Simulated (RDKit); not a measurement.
# C2H5ClO (SMILES CC(O)Cl) at 3 levels

Wanted: a comparison of 3 runs (MMFF94, UFF, extended Hückel) of C2H5ClO. 

Program for the calculation: RDKit 2026.09.1.

1 further run of the same task is left out (set aside as unsound or not needed).

**1. Starting point**

The species is C2H5ClO (9 atoms), meant as a singlet with charge 0. SMILES: `CC(O)Cl`. The shape is that of a GFN2-xTB optimisation. This is one conformer, not always the lowest.

Bond lengths: C1–C2 1.518 Å, C2–O3 1.368 Å, C2–Cl4 1.828 Å, C1–H5 1.086 Å, C1–H6 1.088 Å, C1–H7 1.088 Å, C2–H8 1.093 Å, O3–H9 0.967 Å. Some angles: C1–C2–O3 114.4°, C1–C2–Cl4 107.8°, O3–C2–Cl4 110.0°, C1–C2–H8 112.2°, O3–C2–H8 106.8°, Cl4–C2–H8 105.3°, C2–C1–H5 110.4°, C2–C1–H6 110.4°, C2–C1–H7 109.0°, C2–O3–H9 110.1°.

**2. A single-point energy at MMFF94 (run 1)**

The input, mol.xyz:

```xyz
9

C      0.251970     0.760800    -0.491090
C     -0.100420    -0.638180    -0.020450
O      0.367630    -0.949860     1.226570
Cl    -1.921000    -0.799140    -0.062120
H     -0.125960     0.928040    -1.494860
H     -0.181340     1.504770     0.174850
H      1.334790     0.871740    -0.493680
H      0.272060    -1.408680    -0.699930
H      0.102270    -0.269490     1.860720
```

The input, run.py:

```python
# MMFF94 energy with RDKit
import json
import numpy as np
from rdkit import Chem
from rdkit.Chem import AllChem
from rdkit.Chem import rdDetermineBonds

mol = Chem.MolFromXYZFile("mol.xyz")
rdDetermineBonds.DetermineBonds(mol, charge=0)
print("perceived SMILES:", Chem.MolToSmiles(Chem.RemoveHs(mol)))
symbols = [a.GetSymbol() for a in mol.GetAtoms()]
start = mol.GetConformer().GetPositions().copy()

props = AllChem.MMFFGetMoleculeProperties(mol, mmffVariant="MMFF94")
ff = AllChem.MMFFGetMoleculeForceField(mol, props)
e = ff.CalcEnergy()
g = np.array(ff.CalcGrad()).reshape(-1, 3)
print(f"MMFF94 energy {e:.5f} kcal/mol, gradient norm {np.linalg.norm(g):.4f} kcal/mol/angstrom")
print("atom  type  charge   gradient")
for i, a in enumerate(symbols):
    print(f"{a:<2}{i + 1:<3} {props.GetMMFFAtomType(i):4d} {props.GetMMFFPartialCharge(i):8.4f}  " + " ".join(f"{c:9.4f}" for c in g[i]))
names = ["Bond", "Angle", "StretchBend", "Oop", "Torsion", "VdW", "Ele"]
terms = []
for name in names:
    for other in names:
        getattr(props, f"SetMMFF{other}Term")(other == name)
    terms.append(AllChem.MMFFGetMoleculeForceField(mol, props).CalcEnergy())
    print(f"{name:<12} {terms[-1]:11.5f} kcal/mol")
json.dump(dict(symbols=symbols, start=start.tolist(), energy=e, gradient=g.tolist(), charges_other=[props.GetMMFFPartialCharge(i) for i in range(len(symbols))], atom_types=[str(props.GetMMFFAtomType(i)) for i in range(len(symbols))], energy_term_names=names, energy_terms=terms), open("results.json", "w"))
```

Run with:

```bash
$ python run.py
```

What it wrote:

```text
perceived SMILES: C[C@@H](O)Cl
MMFF94 energy -6.72561 kcal/mol, gradient norm 69.6828 kcal/mol/angstrom
atom  type  charge   gradient
C 1      1   0.0000    -1.9699   12.6270   -5.5431
C 2      1   0.5700    32.0523    0.8216   39.1276
O 3      6  -0.6800   -14.2424    6.8325  -35.9251
Cl4     12  -0.2900   -16.8239    0.7070   -7.4337
H 5      5   0.0000     0.4234   -2.9893    6.1817
H 6      5   0.0000    -1.9089   -5.1034   -2.8484
H 7      5   0.0000    -3.5128   -4.3975   -0.7007
H 8      5   0.0000    -0.1621   -4.5130    5.4265
H 9     21   0.4000     6.1443   -3.9849    1.7154
Bond             1.66431 kcal/mol
Angle            1.34959 kcal/mol
StretchBend     -0.50209 kcal/mol
Oop              0.00000 kcal/mol
Torsion         -0.71453 kcal/mol
VdW              1.47016 kcal/mol
Ele             -9.99305 kcal/mol
```

It took 0.2 s on 1 thread of Intel Xeon Platinum 8488C (Sapphire Rapids), shared host.

**3. A single-point energy at UFF (run 2)**

The input, mol.sdf:

```

     RDKit          3D

  9  8  0  0  0  0  0  0  0  0999 V2000
    0.2520    0.7608   -0.4911 C   0  0  0  0  0  0  0  0  0  0  0  0
   -0.1004   -0.6382   -0.0204 C   0  0  1  0  0  0  0  0  0  0  0  0
    0.3676   -0.9499    1.2266 O   0  0  0  0  0  0  0  0  0  0  0  0
   -1.9210   -0.7991   -0.0621 Cl  0  0  0  0  0  0  0  0  0  0  0  0
   -0.1260    0.9280   -1.4949 H   0  0  0  0  0  0  0  0  0  0  0  0
   -0.1813    1.5048    0.1748 H   0  0  0  0  0  0  0  0  0  0  0  0
    1.3348    0.8717   -0.4937 H   0  0  0  0  0  0  0  0  0  0  0  0
    0.2721   -1.4087   -0.6999 H   0  0  0  0  0  0  0  0  0  0  0  0
    0.1023   -0.2695    1.8607 H   0  0  0  0  0  0  0  0  0  0  0  0
  2  1  1  0
  3  2  1  0
  4  2  1  0
  5  1  1  0
  6  1  1  0
  7  1  1  0
  2  8  1  6
  9  3  1  0
M  END
$$$$
```

The input, job.py:

```python
# UFF energy with RDKit
import json
import numpy as np
from rdkit import Chem
from rdkit.Chem import AllChem

mol = Chem.MolFromMolFile("mol.sdf", removeHs=False)
symbols = [a.GetSymbol() for a in mol.GetAtoms()]
start = mol.GetConformer().GetPositions().copy()

ff = AllChem.UFFGetMoleculeForceField(mol)
e = ff.CalcEnergy()
g = np.array(ff.CalcGrad()).reshape(-1, 3)
print(f"UFF energy {e:.5f} kcal/mol, gradient norm {np.linalg.norm(g):.4f} kcal/mol/angstrom")
json.dump(dict(symbols=symbols, start=start.tolist(), energy=e, gradient=g.tolist()), open("results.json", "w"))
```

Run with:

```bash
$ python job.py
```

What it wrote:

```text
UFF energy 5.91947 kcal/mol, gradient norm 101.7155 kcal/mol/angstrom
```

Run time: 0.18 s. Hardware: 1 thread of Intel Xeon Platinum 8488C (Sapphire Rapids), shared host.

**4. Energy and one-electron properties at extended Hückel (run 3)**

mol.xyz is that of step 2.

The input, run.py:

```python
import json
import numpy as np
from rdkit import Chem
from rdkit.Chem import AllChem
from rdkit.Chem import rdDetermineBonds
from rdkit.Chem import rdEHTTools

mol = Chem.MolFromXYZFile("mol.xyz")
symbols = [a.GetSymbol() for a in mol.GetAtoms()]
start = mol.GetConformer().GetPositions().copy()

ok, res = rdEHTTools.RunMol(mol, keepOverlapAndHamiltonianMatrices=True)
if not ok:
    raise RuntimeError("the extended Hueckel run failed")
eps = np.array(res.GetOrbitalEnergies())
nel = res.numElectrons
homo = (nel + 1) // 2 - 1
print(f"{res.numOrbitals} orbitals, {nel} valence electrons, sum of one-electron energies {res.totalEnergy:.4f} eV")
for i in range(max(0, homo - 5), min(len(eps), homo + 4)):
    print(f"{i + 1:4d} {eps[i]:10.4f} eV", "(HOMO)" if i == homo else "(LUMO)" if i == homo + 1 else "")
q = np.array(res.GetAtomicCharges())
print("Mulliken charges:", " ".join(f"{a}{i + 1}={c:+.3f}" for i, (a, c) in enumerate(zip(symbols, q))))
op = res.GetReducedOverlapPopulationMatrix()
pairs = [(k, i, op[i * (i + 1) // 2 + k]) for i in range(len(symbols)) for k in range(i) if abs(op[i * (i + 1) // 2 + k]) > 0.1]
print("reduced overlap populations above 0.1")
for k, i, p in pairs:
    print(f"  {symbols[k]}{k + 1}-{symbols[i]}{i + 1} {p:7.3f}")
json.dump(dict(symbols=symbols, start=start.tolist(), energy=res.totalEnergy * 23.060548, homo=eps[homo], lumo=eps[homo + 1] if homo + 1 < len(eps) else None, orbital_energies=eps.round(4).tolist(), charges_mulliken=q.tolist(), bond_orders=[[k + 1, i + 1, round(p, 4)] for k, i, p in pairs], nel=nel), open("results.json", "w"))
```

Run with:

```bash
$ python run.py
```

What it wrote:

```text
!!! Warning !!! Distance between atoms 9 and 3 (0.967195 A) is suspicious.
21 orbitals, 26 valence electrons, sum of one-electron energies -483.1626 eV
   8   -15.3948 eV
   9   -15.1759 eV
  10   -14.4236 eV
  11   -13.7949 eV
  12   -13.6939 eV
  13   -12.9221 eV (HOMO)
  14    -0.2517 eV (LUMO)
  15     1.8344 eV
  16     4.1137 eV
Mulliken charges: C1=-0.102 C2=+0.693 O3=-0.824 Cl4=-0.243 H5=+0.027 H6=+0.024 H7=+0.019 H8=-0.014 H9=+0.419
reduced overlap populations above 0.1
  C1-C2   0.771
  C2-O3   0.596
  C2-Cl4   0.628
  C1-H5   0.795
  C1-H6   0.792
  C1-H7   0.788
  C2-H8   0.811
  O3-H9   0.617
```

It took 0.2 s on 1 thread of Intel Xeon Platinum 8488C (Sapphire Rapids), shared host.

Atomic charges (e):

```tsv
atom	Mulliken
C1	-0.102
C2	+0.693
O3	-0.824
Cl4	-0.243
H5	+0.027
H6	+0.024
H7	+0.019
H8	-0.014
H9	+0.419
```

**5. All runs side by side**

```tsv
run	level	task	energy (Eh)	largest force (eV/Å)	wall time
1	MMFF94	energy	-0.010718	2.194	0.2 s
2	UFF	energy	0.009433	3.192	0.18 s
3	extended Hückel	properties	-17.755896	–	0.2 s
```

**6. Outcome**

```
                      quantity         value
run 3: sum of orbital energies  -17.75590 Eh
            run 3: HOMO energy     -12.92 eV
            run 3: LUMO energy      -0.25 eV
          run 3: HOMO–LUMO gap      12.67 eV
```

In words: Force-field and semi-empirical energies have zeros of their own, so their totals don't compare. All runs together took 0.58 s, the longest 0.2 s.
